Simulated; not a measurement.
**Counterpoise correction, worked out**

The pair of CH$_{3}$F (SMILES CF, atoms 1–5) and CH$_{3}$F (SMILES CF, atoms 6–10), both closed shells, in one local arrangement (a lower one may exist), relaxed at PBE0-D4/def2-TZVP:

```
10
angstrom
C -0.0030 0.0688 -1.9218
F 1.1213 0.5172 -1.2534
H -0.4049 0.8882 -2.5213
H -0.7401 -0.2605 -1.1882
H 0.2827 -0.7617 -2.5707
C 0.0032 -0.0692 1.9217
F -1.1255 -0.5069 1.2538
H 0.7368 0.2686 1.1885
H 0.4071 -0.8973 2.5079
H -0.2775 0.7529 2.5834
```

Basis: def2-TZVPPD; cores frozen in the correlated methods.

MP2 total energies in eV:

| system | geometry | basis functions | energy |
| --- | --- | --- | --- |
| pair | pair | all | -7594.15241 |
| CH$_{3}$F | as in the pair | all (partner as ghosts) | -3797.03350 |
| CH$_{3}$F | as in the pair | all (partner as ghosts) | -3797.03350 |
| CH$_{3}$F | as in the pair | its own | -3797.02545 |
| CH$_{3}$F | as in the pair | its own | -3797.02545 |
| CH$_{3}$F | free (PBE0-D4 minimum) | its own | -3797.02354 |
| CH$_{3}$F | free (PBE0-D4 minimum) | its own | -3797.02355 |

Task: Work out the interaction energy with and without the counterpoise correction, the superposition error, and the binding energy from the relaxed fragments.

Result: Without correction: -7594.15241 − (-3797.02545) − (-3797.02545) = -0.10151 eV.
With correction (each fragment in the whole basis): -7594.15241 − (-3797.03350) − (-3797.03350) = -0.08541 eV = -1.97 kcal/mol.
The superposition error is the difference, 0.01610 eV, 16 % of the uncorrected value: each fragment borrows its partner's functions.
Deformation from the free shapes: -0.00191 eV for CH$_{3}$F and -0.00190 eV for CH$_{3}$F (a small negative value is possible, since the free shapes are minima of another method).
Binding energy from relaxed fragments: -0.08541 + (-0.00191) + (-0.00190) = -0.08922 eV = -2.06 kcal/mol (electronic, without zero-point energy; negative means bound). For comparison, the corrected interaction energy by CCSD(T) at an estimated basis limit (MP2 extrapolated from triple and quadruple zeta, plus CCSD(T) − MP2 in triple zeta) is -0.099 eV.

No T1 diagnostic of these runs exceeds 0.011.

For scale, one of the runs: CCSD(T)/def2-TZVPPD, 256 basis functions, launched by `dft run in.yaml --threads 4 --pin off --events-out ev --progress --plain --max-ram 9574MiB`. Hardware: 4 CPU threads of an Arm Neoverse V1, shared host. Wall time 2.5 min; peak host memory 6.2 GiB.
